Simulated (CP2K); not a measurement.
# C2H2S (ethenethione): PBE/TZV2P-MOLOPT-PBE-GTH (core potential)

Aim: the vertical ionisation energy of C2H2S (ethenethione) at PBE/TZV2P-MOLOPT-PBE-GTH (core potential), from 2 runs. 

The calculation is run with CP2K 2026.2.

2 further runs of the same task are left out: 2 set aside as unsound or not needed.

## 1. Starting point

The species is C2H2S (5 atoms), meant as a singlet with charge 0. As SMILES, `C=C=S`. The coordinates come from a PBE0-D4/def2-TZVP relaxation.

Bond lengths: C1–C2 1.303 Å, C2–S3 1.551 Å, C1–H4 1.084 Å, C1–H5 1.084 Å. Angles: C1–C2–S3 180.0°, C2–C1–H4 120.5°, C2–C1–H5 120.5°, H4–C1–H5 118.9°.

## 2. The energy at PBE/TZV2P-MOLOPT-PBE-GTH (core potential)

calc.inp reads:

```
&GLOBAL
  PROJECT calc
  RUN_TYPE ENERGY
  PRINT_LEVEL MEDIUM
&END GLOBAL

&FORCE_EVAL
  METHOD QUICKSTEP
  &DFT
    BASIS_SET_FILE_NAME BASIS_MOLOPT_UZH
    POTENTIAL_FILE_NAME POTENTIAL_UZH
    &QS
      METHOD GPW
      EPS_DEFAULT 1.0E-10
    &END QS
    &MGRID
      CUTOFF 400
      REL_CUTOFF 50
      NGRIDS 4
    &END MGRID
    &POISSON
      PERIODIC NONE
      POISSON_SOLVER MULTIPOLE
    &END POISSON
    &SCF
      SCF_GUESS ATOMIC
      EPS_SCF 1.0E-06
      MAX_SCF 50
      &OT
        MINIMIZER CG
        PRECONDITIONER FULL_ALL
      &END OT
      &OUTER_SCF
        EPS_SCF 1.0E-06
        MAX_SCF 5
      &END OUTER_SCF
    &END SCF
    &XC
      &XC_FUNCTIONAL PBE
      &END XC_FUNCTIONAL
    &END XC
    &PRINT
      &MOMENTS
        PERIODIC F
        REFERENCE COM
        MAX_MOMENT 1
      &END MOMENTS
      &MO_CUBES
        NLUMO 5
        NHOMO -1
        WRITE_CUBE F
      &END MO_CUBES
      &HIRSHFELD OFF
      &END HIRSHFELD
    &END PRINT
  &END DFT
  &SUBSYS
    &CELL
      ABC 10.4 8.9 8.4
      PERIODIC NONE
    &END CELL
    &COORD
      C      0.548210    -0.249340     0.104130
      C     -0.620590     0.282310    -0.117960
      S     -2.011740     0.915010    -0.382210
      H      1.399960     0.016540    -0.510810
      H      0.684170    -0.964520     0.906870
    &END COORD
    &TOPOLOGY
      &CENTER_COORDINATES
      &END CENTER_COORDINATES
    &END TOPOLOGY
    &KIND C
      BASIS_SET TZV2P-MOLOPT-PBE-GTH-q4
      POTENTIAL GTH-PBE-q4
    &END KIND
    &KIND S
      BASIS_SET TZV2P-MOLOPT-PBE-GTH-q6
      POTENTIAL GTH-PBE-q6
    &END KIND
    &KIND H
      BASIS_SET TZV2P-MOLOPT-PBE-GTH-q1
      POTENTIAL GTH-PBE-q1
    &END KIND
  &END SUBSYS
&END FORCE_EVAL
```

Launch:

```
OMP_NUM_THREADS=1 cp2k.psmp calc.inp > calc.out
```

Standard output:

```text
CP2K| version string:                                       CP2K version 2026.2
[...]
 GLOBAL| Method name                                                        CP2K
[...]
 GLOBAL| Run type                                                         ENERGY
[...]
 DFT| Spin restricted Kohn-Sham (RKS) calculation                            RKS
 DFT| Multiplicity                                                             1
[...]
 DFT| Charge                                                                   0
[...]
 FUNCTIONAL| PBE:
 QS| Method:                                                                 GPW
[...]
 QS| Density cutoff [a.u.]:                                                200.0
[...]
 QS| Relative density cutoff [a.u.]:                                        25.0
[...]
                             - Atoms:                                          5
[...]
                             - Spherical basis functions:                    115
[...]
 Number of electrons:                                                         16
[...]
     1 OT CG       0.15E+00    0.8     0.14890336       -21.3088581130 -2.13E+01
[...]
    21 OT CG       0.85E-01    0.8     0.00000094       -22.7128022296 -1.19E-10
  *** SCF run converged in    21 steps ***
[...]
  Overlap energy of the core charge distribution:               0.00000297355511
  Self energy of the core charge distribution:                -53.64897492552706
  Core Hamiltonian energy:                                     14.57991760617930
  Hartree energy:                                              22.70272798888328
  Exchange-correlation energy:                                 -6.34647587269891
  Total energy:                                               -22.71280222960828
[...]
                     Mulliken Population Analysis
 #  Atom  Element  Kind  Atomic population                           Net charge
       1     C        1          4.030962                             -0.030962
       2     C        1          3.808869                              0.191131
       3     S        2          6.230576                             -0.230576
       4     H        3          0.965096                              0.034904
       5     H        3          0.964497                              0.035503
 # Total charge                             16.000000                 -0.000000
[...]
  Dipole moment [Debye]
    X=  0.8925318E+00 Y= -0.4089888E+00 Z=  0.1722793E+00  Total=      0.9967773
[...]
 WARNING : did not converge in ot_eigensolver
 number of iterations          299  exceeded maximum
 current gradient / target gradient   3.6383649730432210E-004  /    1.0000000000000001E-005
[...]
 HOMO - LUMO gap [eV] :    2.484438
 ENERGY| Total FORCE_EVAL ( QS ) energy [hartree]            -22.712802229608283
[...]
```

It took 28 s on 1 thread of Arm Neoverse V2, shared host; peak memory 0.64 GiB.

## 3. The doublet cation at the same level

qs.inp reads:

```
&GLOBAL
 PROJECT_NAME qs
 RUN_TYPE ENERGY
 PRINT_LEVEL MEDIUM
&END GLOBAL
&FORCE_EVAL
 METHOD Quickstep
 &DFT
  BASIS_SET_FILE_NAME BASIS_MOLOPT_UZH
  POTENTIAL_FILE_NAME POTENTIAL_UZH
  CHARGE 1
  MULTIPLICITY 2
  UKS T
  &QS
   METHOD GPW
   EPS_DEFAULT 1.0E-10
  &END QS
  &MGRID
   CUTOFF 400
   REL_CUTOFF 50
   NGRIDS 4
  &END MGRID
  &POISSON
   PERIODIC NONE
   POISSON_SOLVER MULTIPOLE
  &END POISSON
  &SCF
   SCF_GUESS ATOMIC
   EPS_SCF 1.0E-06
   MAX_SCF 30
   &OT
    MINIMIZER DIIS
    PRECONDITIONER FULL_ALL
   &END OT
   &OUTER_SCF
    EPS_SCF 1.0E-06
    MAX_SCF 10
   &END OUTER_SCF
  &END SCF
  &XC
   &XC_FUNCTIONAL PBE
   &END XC_FUNCTIONAL
  &END XC
  &PRINT
   &MOMENTS
    PERIODIC F
    REFERENCE COM
    MAX_MOMENT 1
   &END MOMENTS
   &MO_CUBES
    NLUMO 5
    NHOMO -1
    WRITE_CUBE F
   &END MO_CUBES
   &HIRSHFELD OFF
   &END HIRSHFELD
  &END PRINT
 &END DFT
 &SUBSYS
  &CELL
   ABC 10.4 8.9 8.4
   PERIODIC NONE
  &END CELL
  &COORD
   SCALED T
   C    0.58212500   0.47476573   0.48882143
   C    0.46974038   0.53450169   0.46238214
   S    0.33597596   0.60559157   0.43092381
   H    0.66402404   0.50463989   0.41561429
   H    0.59519808   0.39440843   0.58438571
  &END COORD
  &KIND C
   BASIS_SET TZV2P-MOLOPT-PBE-GTH-q4
   POTENTIAL GTH-PBE-q4
  &END KIND
  &KIND S
   BASIS_SET TZV2P-MOLOPT-PBE-GTH-q6
   POTENTIAL GTH-PBE-q6
  &END KIND
  &KIND H
   BASIS_SET TZV2P-MOLOPT-PBE-GTH-q1
   POTENTIAL GTH-PBE-q1
  &END KIND
 &END SUBSYS
&END FORCE_EVAL
```

Launch:

```
OMP_NUM_THREADS=1 cp2k.psmp qs.inp > qs.out
```

Standard output (excerpt; [...] marks lines left out):

```text
CP2K| version string:                                       CP2K version 2026.2
[...]
 GLOBAL| Method name                                                        CP2K
[...]
 GLOBAL| Run type                                                         ENERGY
[...]
 DFT| Spin unrestricted (spin-polarized) Kohn-Sham calculation               UKS
 DFT| Multiplicity                                                             2
[...]
 DFT| Charge                                                                   1
[...]
 FUNCTIONAL| PBE:
 QS| Method:                                                                 GPW
[...]
 QS| Density cutoff [a.u.]:                                                200.0
[...]
 QS| Relative density cutoff [a.u.]:                                        25.0
[...]
                             - Atoms:                                          5
[...]
                             - Spherical basis functions:                    115
[...]
 Number of electrons:                                                          8
[...]
     1 OT DIIS     0.15E+00    1.2     0.08235902       -20.7904377671 -2.08E+01
[...]
     5 OT DIIS     0.15E+00    1.2     0.00000064       -22.3904490525 -7.27E-10
  *** SCF run converged in     5 steps ***
[...]
  Overlap energy of the core charge distribution:               0.00000297355358
  Self energy of the core charge distribution:                -53.64897492552706
  Core Hamiltonian energy:                                     14.27161829779727
  Hartree energy:                                              23.03531860030504
  Exchange-correlation energy:                                 -6.04841399859954
  Total energy:                                               -22.39044905247072
[...]
                     Mulliken Population Analysis
 #  Atom  Element  Kind  Atomic population (alpha,beta) Net charge  Spin moment
       1     C        1         2.183555     1.608940     0.207505     0.574615
       2     C        1         1.817340     1.932695     0.249965    -0.115355
       3     S        2         3.151594     2.558027     0.290379     0.593567
       4     H        3         0.423915     0.450311     0.125774    -0.026396
[...]
  Dipole moment [Debye]
    X=  0.2255694E+01 Y= -0.1032760E+01 Z=  0.4367078E+00  Total=      2.5190200
[...]
 HOMO - LUMO gap [eV] :    2.834977
 ENERGY| Total FORCE_EVAL ( QS ) energy [hartree]            -22.390449052470718
[...]
```

Wall time 48 s (1 thread of Arm Neoverse V2, shared host); peak memory 0.8 GiB.

## 4. Results

Level: PBE/TZV2P-MOLOPT-PBE-GTH (core potential).

| quantity | value |
| --- | --- |
| singlet C2H2S: total energy | -22.71280 Eh |
| singlet C2H2S: dipole moment | 1.00 D |
| singlet C2H2S: HOMO energy | -5.49 eV |
| singlet C2H2S: LUMO energy | -3.00 eV |
| singlet C2H2S: HOMO–LUMO gap | 2.48 eV |
| doublet cation: total energy | -22.39045 Eh |
| doublet cation: HOMO energy (highest over α and β) | -13.52 eV |
| doublet cation: LUMO energy (lowest over α and β) | -12.03 eV |
| doublet cation: ⟨S²⟩ | 0.765 |
| vertical ionisation energy (to the doublet cation) | 8.772 eV |

In words: The vertical ionisation energy comes to 8.77 eV (202 kcal/mol). The negative HOMO energy of the first species, 5.49 eV, lies 3.29 eV below that difference.
